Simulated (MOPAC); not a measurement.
# C3H4F2 (SMILES F/C=C\CF) at RM1

What is the vertical ionisation energy of C3H4F2 at RM1? 

The calculation is run with MOPAC 23.2.5.

7 further runs of the same task are left out: 7 set aside as unsound or not needed.

## 1. The structure to begin with

C3H4F2: 9 atoms, total charge 0, spin state singlet. SMILES: `F/C=C\CF`. The shape was relaxed beforehand at RM1. This is one conformer, not always the lowest.

Bond lengths: F1–C2 1.326 Å, C2–C3 1.339 Å, C3–C4 1.501 Å, C4–F5 1.352 Å, C2–H6 1.096 Å, C3–H7 1.093 Å, C4–H8 1.114 Å, C4–H9 1.114 Å. Some angles: F1–C2–C3 121.3°, C2–C3–C4 122.0°, C3–C4–F5 110.9°, F1–C2–H6 113.4°, C3–C2–H6 125.3°, C2–C3–H7 120.0°, C4–C3–H7 118.0°, C3–C4–H8 110.8°, C3–C4–H9 110.8°, F5–C4–H8 108.7°.

## 2. The harmonic vibrations at RM1

File c3h4f2.mop:

```
SINGLET THERMO(200,600,200) FORCE RM1 AUX(PRECISION=9) THREADS=1
C3H4F2

F     -1.909037 +1     0.369672 +1    -0.636318 +1
C     -0.793664 +1    -0.111696 +1    -1.168615 +1
C      0.360007 +1    -0.104661 +1    -0.488804 +1
C      0.459057 +1     0.443584 +1     0.904868 +1
F      1.723648 +1     0.345293 +1     1.372328 +1
H     -0.927906 +1    -0.497002 +1    -2.185314 +1
H      1.267405 +1    -0.506937 +1    -0.947349 +1
H     -0.220779 +1    -0.107094 +1     1.595094 +1
H      0.150533 +1     1.514094 +1     0.931846 +1
```

Started as:

```
$ mopac c3h4f2.mop
```

c3h4f2.out, shortened:

```text
MOPAC v23.2.5
RM1 CALCULATION RESULTS
[...]
           Empirical Formula: C3 H4 F2  =     9 atoms
      MOLECULAR POINT GROUP   :   Cs
[...]
 DIPOLE           X         Y         Z       TOTAL
 POINT-CHG.     0.351    -1.409     0.010     1.452
 HYBRID        -0.078    -0.026    -0.000     0.083
 SUM            0.272    -1.435     0.009     1.461
          GRADIENT NORM =   0.20623
[...]
          ZERO POINT ENERGY      40.896 KCAL/MOL
[...]
 FREQUENCY            76.38         C 4 -- F 5         +30.9% (792.2%)      0.0%
[...]
 FREQUENCY           225.57         C 3 -- C 4         +22.0% (225.7%)      0.1%
[...]
 FREQUENCY          2875.81         C 4 -- H 9         +48.9% ( 72.1%)     96.7%
[...]
 FREQUENCY          2909.29         C 4 -- H 8         +49.1% ( 69.8%)     96.5%
[...]
 FREQUENCY          3011.64         C 2 -- H 6         +94.9% ( 98.9%)    100.0%
[...]
 FREQUENCY          3076.25         C 3 -- H 7         +95.2% ( 98.7%)    100.0%
[...]
   TEMP. (K)   PARTITION FUNCTION   H.O.F.    ENTHALPY  HEAT CAPACITY ENTROPY
                                   KCAL/MOL   CAL/MOLE    CAL/K/MOL  CAL/K/MOL
 298.00  VIB.     0.7134D+01                  1425.5232    10.3593     8.6882
         ROT.     0.8783D+05                   888.2803     2.9808    25.6015
         INT.     0.6266D+06                  2313.8035    13.3401    34.2897
         TRA.     0.6668D+27                  1480.4672     4.9680    38.9775
         TOT.                      -80.613    3794.2707    18.3081    73.2672
 200.00  VIB.     0.3300D+01                   609.4777     6.3995     5.4200
         ROT.     0.4829D+05                   596.1613     2.9808    24.4128
[...]
           FORCE CONSTANT IN CARTESIAN COORDINATES (Millidynes/A)
    ATOM   CHEMICAL       X               Y               Z
   NUMBER   SYMBOL  FORCE CONSTANT  FORCE CONSTANT  FORCE CONSTANT
      1       F       12.605285        1.026556        0.308999
      2       C       15.504953       12.823739        2.060569
      3       C       10.789565       12.788138        2.277737
      4       C       10.249280       10.648625        7.532432
      5       F        5.291305        6.706191        0.604626
      6       H        1.398503        4.392227        0.328454
      7       H        5.225310        0.877683        0.348596
      8       H        1.978470        0.791855        3.215878
      9       H        1.982296        0.789888        3.214019
[...]
 * JOB ENDED NORMALLY *
[...]
```

It took 0.14 s on 1 thread of Arm Neoverse N1, shared host.

## 3. The doublet cation: a single-point energy at RM1

File run.mop:

```
RM1 CHARGE=1 1SCF UHF DOUBLET DISP THREADS=1 AUX(PRECISION=6)
C3H4F2

F -1.909037 1 0.369672 1 -0.636318 1
C -0.793664 1 -0.111696 1 -1.168615 1
C 0.360007 1 -0.104661 1 -0.488804 1
C 0.459057 1 0.443584 1 0.904868 1
F 1.723648 1 0.345293 1 1.372328 1
H -0.927906 1 -0.497002 1 -2.185314 1
H 1.267405 1 -0.506937 1 -0.947349 1
H -0.220779 1 -0.107094 1 1.595094 1
H 0.150533 1 1.514094 1 0.931846 1
```

Started as:

```
$ mopac run.mop
```

run.out, shortened:

```text
MOPAC v23.2.5
RM1 CALCULATION RESULTS
[...]
           Empirical Formula: C3 H4 F2  =     9 atoms
      MOLECULAR POINT GROUP   :   Cs
[...]
     SCF FIELD WAS ACHIEVED
[...]
                              SUM =        147.91916 KCAL/MOL = FINAL HEAT OF FORMATION
          TOTAL ENERGY            =      -1397.12896 EV
          ELECTRONIC ENERGY       =      -3644.66589 EV
          CORE-CORE REPULSION     =       2247.53693 EV
          COSMO AREA              =        105.95 SQUARE ANGSTROMS
          COSMO VOLUME            =         89.88 CUBIC ANGSTROMS
          IONIZATION POTENTIAL    =         17.458299 EV
          ALPHA SOMO LUMO (EV)    =        -17.458 -7.316
          BETA  SOMO LUMO (EV)    =        -18.253 -9.600
          NO. OF ALPHA ELECTRONS  =         15
          NO. OF BETA  ELECTRONS  =         14
          MOLECULAR WEIGHT        =         78.0614         POINT GROUP:  Cs
[...]
              NET ATOMIC CHARGES AND DIPOLE CONTRIBUTIONS
  ATOM NO.   TYPE          CHARGE      No. of ELECS.   s-Pop       p-Pop
    1          F          -0.058580        7.0586     1.91348     5.14510
    2          C           0.352340        3.6477     1.21877     2.42889
    3          C          -0.005476        4.0055     1.25594     2.74954
    4          C           0.087184        3.9128     1.16584     2.74697
    5          F          -0.147510        7.1475     1.91978     5.22773
    6          H           0.205322        0.7947     0.79468
    7          H           0.216117        0.7839     0.78388
    8          H           0.175418        0.8246     0.82458
    9          H           0.175186        0.8248     0.82481
 DIPOLE           X         Y         Z       TOTAL
 POINT-CHG.    -1.322    -1.210    -3.656     4.072
 HYBRID        -0.115     0.014    -0.031     0.120
 SUM           -1.437    -1.196    -3.688     4.135
[...]
                    (S**2)  =    0.753507
[...]
 * JOB ENDED NORMALLY *
[...]
```

Wall time 0.04 s (1 thread of Arm Neoverse N1, shared host).

## 4. Summary of results

Level: RM1.

| quantity | value |
| --- | --- |
| run 2, RM1: heat of formation | -80.6 kcal/mol |
| run 2, RM1: lowest harmonic wavenumber | 76 cm⁻¹ |
| run 2, RM1: highest harmonic wavenumber | 3076 cm⁻¹ |
| run 2, RM1: zero-point energy | 171.1 kJ/mol |
| doublet cation: total energy | -51.34354 Eh |
| doublet cation: HOMO energy (over α and β) | -17.46 eV |
| doublet cation: LUMO energy (over α and β) | -9.60 eV |
| doublet cation: heat of formation | 147.9 kcal/mol |
| doublet cation: ⟨S²⟩ | 0.754 |
| vertical ionisation energy (to the doublet cation) | 9.910 eV |

Removing an electron at fixed nuclei costs 9.91 eV (229 kcal/mol). All 21 modes (run 2, RM1) are real, so the shape is a minimum at this level.
